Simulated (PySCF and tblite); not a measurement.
The numbers below are computed, except where a source is named.
C4H8, numbered as in [CH2:1]=[CH:2][CH2:3][CH3:4].

Geometries PBE0-D3(BJ)/def2-SVP; weights from TPSS-D3(BJ)/def2-TZVP (IEF-PCM, chloroform) energies and GFN2-xTB thermal corrections, with symmetry numbers and mirror pairs. Conformers within 3 kcal/mol (GFN2-xTB free energy) were kept, 3 at most. Programs: PySCF with density fitting and tblite.

Torsions listed: C1–C2–C3–C4. Of a mirror pair one member is shown.

```json
{"conformer": "1", "shape": "-120°", "symmetry": "C1 (pair)"}
{"conformer": "2", "shape": "0°", "symmetry": "Cs"}
```

Which of these conformers is the most populated at 298.15 K, and with what share?

Conformer 1, about 76 %.

Give the DFT energies and free energies relative to the lowest, and all weights.


| conformer | shape | E(DFT) kcal/mol | G(298.15 K) kcal/mol | weight % |
| --- | --- | --- | --- | --- |
| 1 | -120° | 0.00 | 0.00 | 75.7 |
| 2 | 0° | 0.09 | 0.67 | 24.3 |

How does its share change from 200 K to 400 K?

From 78 % to 74 %; the mixing entropy goes from 2.12 to 2.16 cal/(mol K).

Timing: the run behind this (12 atoms in its input) took 1.8 min on one thread of Intel Xeon Platinum 8375C. The host was shared, so the time is rough.
